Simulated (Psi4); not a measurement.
# OMP2/def2-TZVPP (density fitting for correlation) run of H2S2 (SMILES SS), part 2 of 2

Psi4 1.11. Earlier steps stand in the parts before.

### Step 3. The doublet cation, same level

Contents of h2s2.py:

```python
import psi4

psi4.set_memory('2200 MB')
psi4.set_num_threads(1)
psi4.set_output_file('psi4.out', False)

mol = psi4.geometry("""
1 2
S      0.784480    -0.789210     0.166690
S      0.060220     1.121560     0.067360
H     -0.225420    -1.352590     0.856880
H     -0.619290     1.020250    -1.090950
units angstrom
symmetry c1
no_reorient
no_com
""")

psi4.set_options({
    'reference': 'uhf',
    'puream': True,
    'e_convergence': 1e-09,
    'd_convergence': 1e-08,
    'scf_type': 'pk',
    'num_frozen_docc': 10,
    'maxiter': 100,
})

energy_value, wavefunction = psi4.energy("omp2/def2-TZVPP", return_wfn=True)
print(f'omp2/def2-TZVPP energy: {energy_value:.10f} Eh')
for k, v in sorted(psi4.core.scalar_variables().items()):
    print(f'{k:45s} {v:18.10f}')
```

Launch:

```
python h2s2.py
```

psi4.out:

```text
Psi4 1.11 release

   => Loading Basis Set <=

    Name: DEF2-TZVPP
    Role: ORBITAL
    Keyword: BASIS

         ---------------------------------------------------------
                                   SCF
                              UHF Reference
                        1 Threads,   2098 MiB Core
         ---------------------------------------------------------

  ==> Geometry <==

    Molecular point group: c1
    Full point group: C1

    Geometry (in Angstrom), charge = 1, multiplicity = 2:

       Center              X                  Y                   Z               Mass
    ------------   -----------------  -----------------  -----------------  -----------------
         S            0.784480000000    -0.789210000000     0.166690000000    31.972071174400
         S            0.060220000000     1.121560000000     0.067360000000    31.972071174400
         H           -0.225420000000    -1.352590000000     0.856880000000     1.007825032230
         H           -0.619290000000     1.020250000000    -1.090950000000     1.007825032230

  Running in c1 symmetry.

  Rotational constants: A =      1.03978  B =      0.23499  C =      0.19949 [cm^-1]
  Rotational constants: A =  31171.70385  B =   7044.96674  C =   5980.48630 [MHz]
  Nuclear repulsion =   85.443143382187571

  Charge       = 1
  Multiplicity = 2
  Electrons    = 33
  Nalpha       = 17
  Nbeta        = 16

  ==> Algorithm <==

  SCF Algorithm Type is PK.
  DIIS enabled.
  MOM disabled.
  Fractional occupation disabled.
  Guess Type is SAD.
  Energy threshold   = 1.00e-09
  Density threshold  = 1.00e-08
  Integral threshold = 1.00e-12

  ==> Primary Basis <==

  Basis Set: DEF2-TZVPP
    Blend: DEF2-TZVPP
    Number of shells: 40
    Number of basis functions: 112
    Number of Cartesian functions: 126
    Spherical Harmonics?: true
    Max angular momentum: 3

  ==> Integral Setup <==

  Using in-core PK algorithm.
   Calculation information:
      Number of atoms:                   4
      Number of AO shells:              40
      Number of primitives:             70
      Number of atomic orbitals:       126
      Number of basis functions:       112

      Integral cutoff                 1.00e-12
      Number of threads:                 1

  Performing in-core PK
  Using 40049912 doubles for integral storage.
  We computed 310882 shell quartets total.
  Whereas there are 336610 unique shell quartets.

  ==> DiskJK: Disk-Based J/K Matrices <==

    J tasked:                  Yes
    K tasked:                  Yes
    wK tasked:                  No
    Memory [MiB]:             1573
    Schwarz Cutoff:          1E-12

  Minimum eigenvalue in the overlap matrix is 3.1891206447E-03.
  Reciprocal condition number of the overlap matrix is 6.8893047640E-04.
    Using symmetric orthogonalization.

  ==> Pre-Iterations <==

  SCF Guess: Superposition of Atomic Densities via on-the-fly atomic UHF (no occupation information).

   -------------------------
    Irrep   Nso     Nmo
   -------------------------
     A        112     112
   -------------------------
    Total     112     112
   -------------------------

  ==> Iterations <==

                        Total Energy        Delta E     RMS |[F,P]|

   @UHF iter SAD:  -795.96313306048239   -7.95963e+02   0.00000e+00
   @UHF iter   1:  -795.84169605694183    1.21437e-01   2.73386e-03 DIIS/ADIIS
   @UHF iter   2:  -795.89546454620074   -5.37685e-02   9.33020e-04 DIIS/ADIIS
   @UHF iter   3:  -795.90186618754581   -6.40164e-03   3.20963e-04 DIIS/ADIIS
   @UHF iter   4:  -795.90380155153355   -1.93536e-03   1.53591e-04 DIIS/ADIIS
   @UHF iter   5:  -795.90457563462246   -7.74083e-04   8.33717e-05 DIIS
   @UHF iter   6:  -795.90489413306534   -3.18498e-04   5.48526e-05 DIIS
   @UHF iter   7:  -795.90509878062096   -2.04648e-04   3.41952e-05 DIIS
   @UHF iter   8:  -795.90520081416332   -1.02034e-04   1.98925e-05 DIIS
   @UHF iter   9:  -795.90523735774821   -3.65436e-05   9.96871e-06 DIIS
   @UHF iter  10:  -795.90524602650589   -8.66876e-06   5.61504e-06 DIIS
   @UHF iter  11:  -795.90524878141662   -2.75491e-06   5.33942e-06 DIIS
   @UHF iter  12:  -795.90524949530823   -7.13892e-07   5.36202e-06 DIIS
   @UHF iter  13:  -795.90524831100834    1.18430e-06   4.88321e-06 DIIS
   @UHF iter  14:  -795.90524573675532    2.57425e-06   3.13342e-06 DIIS
   @UHF iter  15:  -795.90524551097428    2.25781e-07   1.51656e-06 DIIS
   @UHF iter  16:  -795.90524558210643   -7.11321e-08   4.98334e-07 DIIS
   @UHF iter  17:  -795.90524558961397   -7.50754e-09   1.64964e-07 DIIS
   @UHF iter  18:  -795.90524559021708   -6.03109e-10   8.83227e-08 DIIS
   @UHF iter  19:  -795.90524559049322   -2.76145e-10   5.06149e-08 DIIS
   @UHF iter  20:  -795.90524559062328   -1.30058e-10   2.57741e-08 DIIS
   @UHF iter  21:  -795.90524559065443   -3.11502e-11   1.74114e-08 DIIS
   @UHF iter  22:  -795.90524559067740   -2.29647e-11   1.07991e-08 DIIS
   @UHF iter  23:  -795.90524559068740   -1.00044e-11   5.45621e-09 DIIS
  Energy and wave function converged.

  ==> Post-Iterations <==

   @Spin Contamination Metric:   6.353423371E-02
   @S^2 Expected:                7.500000000E-01
   @S^2 Observed:                8.135342337E-01
   @S   Expected:                5.000000000E-01
   @S   Observed:                5.000000000E-01

    Orbital Energies [Eh]
    ---------------------

    Alpha Occupied:

[... 32 lines left out ...]
    Final Occupation by Irrep:
[... 6 lines left out ...]
  @UHF Final Energy:  -795.90524559068740
[... 3 lines left out ...]
    Nuclear Repulsion Energy =             85.4431433821875714
    One-Electron Energy =               -1260.9125545436681932
    Two-Electron Energy =                 379.5641655707932500
    Total Energy =                       -795.9052455906874002
[... 23 lines left out ...]
 Dipole X            :        -23.8969892           23.9437560            0.0467668
 Dipole Y            :         -9.4023773            9.4207761            0.0183988
 Dipole Z            :         -6.6213688            6.6343182            0.0129494
[... 47 lines left out ...]
  DIE_IF_NOT_CONVERGED          => (empty)
[... 9 lines left out ...]
  E_CONVERGENCE                 => 1e-09           !
[... 16 lines left out ...]
  LS_THC_WEIGHTS_TOLERANCE      => (empty)
[... 1 line left out ...]
  MAX_MOGRAD_CONVERGENCE        => (empty)
[... 1 line left out ...]
  MBIS_D_CONVERGENCE            => (empty)
[... 30 lines left out ...]
  PCG_CONVERGENCE               => (empty)
[... 15 lines left out ...]
  READ_SCF_3INDEX               => (empty)
  REGULARIZATION                => (empty)
  REG_PARAM                     => (empty)
  RELATIVISTIC                  => (empty)
  REMP_A                        => (empty)
  RESTRICTED_DOCC               => (empty)
  RESTRICTED_UOCC               => (empty)
  RMS_MOGRAD_CONVERGENCE        => (empty)
  R_CONVERGENCE                 => (empty)
  SCF_TYPE                      => PK              !
  SCREENING                     => (empty)
  SCS_TYPE                      => (empty)
  SOCC                          => (empty)
  SOS_TYPE                      => (empty)
  TRIPLES_IABC_TYPE             => (empty)
  WFN                           => (empty)
  WFN_TYPE                      => DF-OMP2         !
  WRITER_FILE_LABEL             => (empty)
  ZORA_BASIS_TOLERANCE          => (empty)
  ZORA_NR_DEBUG                 => (empty)
  ZORA_PRUNING_SCHEME           => (empty)
  ZORA_RADIAL_POINTS            => (empty)
  ZORA_SPHERICAL_POINTS         => (empty)

	Warning: cc_lambda option is changed to TRUE
	For this residual convergence, default PCG convergence is:     1.00e-07
	For this energy convergence, default RMS orbital gradient is:     3.16e-07
	For this energy convergence, default MAX orbital gradient is:     2.00e-06

 ==============================================================================
 ==============================================================================
 ==============================================================================

                      DF-OMP2 (DF-OO-MP2)

 ==============================================================================
 ==============================================================================
 ==============================================================================

	MO Hessian type is changed to 'APPROX_DIAG'
	MO spaces...

	 FC   AOCC   BOCC  AVIR   BVIR   FV
	------------------------------------------
	 10     7     6    95     96     0
	Number of basis functions in the DF-HF basis: 292
	Number of basis functions in the DF-CC basis: 306

	Minimum required memory for amplitudes:     10.12 MB

	Computing DF-MP2 energy using SCF MOs (Canonical DF-MP2)...
	=======================================================================
	Nuclear Repulsion Energy (a.u.)    :    85.44314338218757
	DF-HF Energy (a.u.)                :  -795.90524559068740
	REF Energy (a.u.)                  :  -795.90524559068740
	Alpha-Alpha Contribution (a.u.)    :    -0.04034320321314
	Alpha-Beta Contribution (a.u.)     :    -0.25593979128835
	Beta-Beta Contribution (a.u.)      :    -0.03462213749578
	Scaled_SS Correlation Energy (a.u.):    -0.02498844690297
	Scaled_OS Correlation Energy (a.u.):    -0.30712774954603
	DF-SCS-MP2 Total Energy (a.u.)     :  -796.23736178713636
	DF-SOS-MP2 Total Energy (a.u.)     :  -796.23796731936227
	DF-SCS(N)-MP2 Total Energy (a.u.)  :  -796.03718459033507
	DF-MP2 Correlation Energy (a.u.)   :    -0.33090513199728
	DF-MP2 Total Energy (a.u.)         :  -796.23615072268467
	=======================================================================

	Number of alpha independent-pairs:1685
	Number of beta independent-pairs :1596

 ==============================================================================
 ================ Performing DF-OMP2 iterations... ============================
 ==============================================================================
	            Minimizing DF-MP2-L Functional
	            ------------------------------
 Iter       E_total           DE           RMS MO Grad      MAX MO Grad      RMS T2
 ----    ---------------    ----------     -----------      -----------     ----------
	successfully fired up coupled DIIS...
   1     -796.2418071097     -5.64e-03       1.30e-03         2.51e-02        2.27e-05
   2     -796.2436619983     -1.85e-03       8.87e-04         2.09e-02        1.38e-05
   3     -796.2451161382     -1.45e-03       5.30e-04         1.37e-02        1.83e-05
[... 22 lines of this table left out ...]
  26     -796.2461676979     -5.12e-12       4.13e-08         1.46e-06        4.19e-10

 ==============================================================================
 ======================== DF-OMP2 ITERATIONS ARE CONVERGED ====================
 ==============================================================================

	Computing MP2 energy using optimized MOs...
	=======================================================================
	Nuclear Repulsion Energy (a.u.)    :    85.44314338218757
	DF-HF Energy (a.u.)                :  -795.90524559068740
	REF Energy (a.u.)                  :  -795.89647412805255
	Alpha-Alpha Contribution (a.u.)    :    -0.04222690219011
	Alpha-Beta Contribution (a.u.)     :    -0.26857175170691
	Beta-Beta Contribution (a.u.)      :    -0.03889491534260
	Scaled_SS Correlation Energy (a.u.):    -0.02704060584423
	Scaled_OS Correlation Energy (a.u.):    -0.32228610204830
	DF-SCS-MP2 Total Energy (a.u.)     :  -796.24580083594515
	DF-SOS-MP2 Total Energy (a.u.)     :  -796.21876023010088
	DF-SCS(N)-MP2 Total Energy (a.u.)  :  -796.03924852691011
	DF-MP2 Correlation Energy (a.u.)   :    -0.34092210660481
	DF-MP2 Total Energy (a.u.)         :  -796.24616769729221
	=======================================================================

	=======================================================================
	================ DF-OMP2 FINAL RESULTS ================================
	=======================================================================
	Nuclear Repulsion Energy (a.u.)    :    85.44314338218757
	DF-HF Energy (a.u.)                :  -795.90524559068740
	REF Energy (a.u.)                  :  -795.89647412805255
	DF-SCS-OMP2 Total Energy (a.u.)    :  -796.24580083594515
	DF-SOS-OMP2 Total Energy (a.u.)    :  -796.21876023010088
	DF-SCS(N)-OMP2 Total Energy (a.u.) :  -796.03924852691011
	DF-OMP2 Correlation Energy (a.u.)  :    -0.34092210725407
	Edfomp2 - Eref (a.u.)              :    -0.34969356988893
	DF-OMP2 Total Energy (a.u.)        :  -796.24616769794147
	=======================================================================

	total time  =         46 seconds =       0.77 minutes
```

Run time: 54 s. Hardware: 1 thread of Intel Xeon Platinum 8259CL at 2.50GHz (Skylake/Cascade Lake), shared host; peak memory 0.5 GiB.

### Step 4. Outcome

The summary covers parts 1 to 2.

Level: OMP2/def2-TZVPP (density fitting for correlation), 10 core orbitals frozen.

| quantity | value |
| --- | --- |
| singlet H2S2: total energy | -796.61164 Eh |
| singlet H2S2: HOMO energy (Hartree–Fock orbitals) | -10.38 eV |
| singlet H2S2: LUMO energy (Hartree–Fock orbitals) | 2.87 eV |
| singlet H2S2: HOMO–LUMO gap (Hartree–Fock orbitals) | 13.25 eV |
| singlet H2S2: correlation energy (10 core orbitals frozen) | -361.4 mEh |
| doublet cation: total energy | -796.24617 Eh |
| doublet cation: HOMO energy (Hartree–Fock orbitals) (highest over α and β) | -16.28 eV |
| doublet cation: LUMO energy (Hartree–Fock orbitals) (lowest over α and β) | -8.40 eV |
| doublet cation: correlation energy (10 core orbitals frozen) | -340.9 mEh |
| doublet cation: ⟨S²⟩ of the reference determinant | 0.814 |
| vertical ionisation energy (to the doublet cation) | 9.945 eV |

In words: Removing an electron at fixed nuclei costs 9.94 eV (960 kJ/mol).
